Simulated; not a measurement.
## HAlGa, doublet along the distance Al1-Ga2

Starting geometry (PBE0/def2-TZVP stationary point for this spin, not checked as a minimum):

```yaml
atoms:
  - { symbol: Al, position_ang: [0.0000, 0.0000, 0.3496] }
  - { symbol: Ga, position_ang: [0.0000, 0.0000, -2.3209] }
  - { symbol: H, position_ang: [0.0000, 0.0000, 1.9714] }
```

From there Ga2 moves along the line of the two atoms named below, all else staying in place; atoms are numbered as listed. Energies are in kcal/mol, counted from the starting geometry at the same level.

Basis cc-pVDZ. Correlated methods freeze the noble-gas cores and the filled d shells of p-block atoms. Prefix R: restricted or restricted open-shell reference. Active spaces: valence = (7e, 9o) chosen from the atoms' valence shells. No spin–orbit coupling is included, and no scalar relativity.

For open shells CISD is restricted-active-space CI with the open shells as a complete middle space. Runs in a small pair space aren't shown, since their orbitals change along the scan. A value is left out where its run failed or describes another state than the reference as far as symmetry and spin tell, or, spin-broken singlets apart, can't be checked.

Full CI is exact within this basis and frozen core; it isn't the basis-set limit.

```
distance Al1-Ga2 (Å)  full CI  unpaired electrons (full CI)  error RHF  error RMP2  error CISD  error RCCSDT  error CASSCF (valence space)  error MRCISD (valence space)
               2.103     38.3                          1.20       -1.2        -0.2           –           0.0                           0.0                           0.0
               2.400      7.2                          1.15       -0.8        -0.4        -0.4           0.0                           0.0                           0.0
               2.671      0.0                          1.15        0.0         0.0         0.0           0.0                           0.0                           0.0
               2.954      1.7                          1.16        0.6         0.7         0.4           0.0                          -0.3                           0.0
               3.202      5.8                          1.17       -0.5         1.7         0.5           0.0                          -1.0                           0.2
               3.735     12.8                          1.15       -4.9         0.7        -1.2          -0.1                          -4.2                           0.3
               4.197     15.1                          1.14       -6.3         0.4        -1.8          -0.1                          -5.7                          -0.2
               4.874     16.4                          1.14       -6.9         0.5        -2.0          -0.2                          -6.4                          -0.4
               5.762     17.1                          1.14       -7.1         0.5        -2.1          -0.2                          -6.6                          -0.5
               7.322     17.4                          1.14       -7.2         0.6        -2.1          -0.2                          -6.7                          -0.5
               8.916     17.5                          1.14       -7.2         0.6        -2.1          -0.2                          -6.8                          -0.5
```

Unpaired electrons are Σ n²(2−n)² over natural occupations. Errors are those of relative energies. In total energy the starting point itself misses full CI by: RHF 83.8, RMP2 23.6, CISD 9.0, RCCSDT 0.2, CASSCF (valence space) 41.4, MRCISD (valence space) 2.2 kcal/mol.

Spread of the error over the points with a reference, to 8.916 Å (largest less smallest): RCCSDT 0.2, MRCISD (valence space) 0.8, RMP2 2.1, CISD 2.6 (10 of 11 points), CASSCF (valence space) 6.8, RHF 7.8 kcal/mol.

Going outwards, the relative energy of RHF first misses by more than 1.0 kcal/mol at 3.735 Å.

Going outwards, the relative energy of CISD first misses by more than 1.0 kcal/mol at 3.735 Å.

CASSCF lacks dynamic correlation, of which the bound molecule has more, so its curve rises 6.8 kcal/mol too little out to 8.916 Å.

Timing: 251 timed runs behind this (inputs of 3 atoms) took 1.3 s to 1.9 min of wall time each (median 8 s), on 1 to 2 threads of AMD EPYC 7R13, plus one NVIDIA H100 GPU for 33 of the runs. Among them: PBE0/cc-pVDZ (11 runs), 2.5 to 10 s each on one thread; PBE/cc-pVDZ (11 runs), 1.8 to 7 s each on one thread; CCSD(T)/cc-pVDZ (21 runs), 3.5 to 34 s each on one thread. Launch command of the longest: `dft run in.yaml --threads 2 --pin off --events-out ev --progress --plain --max-ram 24576MiB --backend cuda --devices 0, --max-vram 18GiB`. Each time covers all that its run computed. The hosts and some GPUs were shared, and the program was a development build.
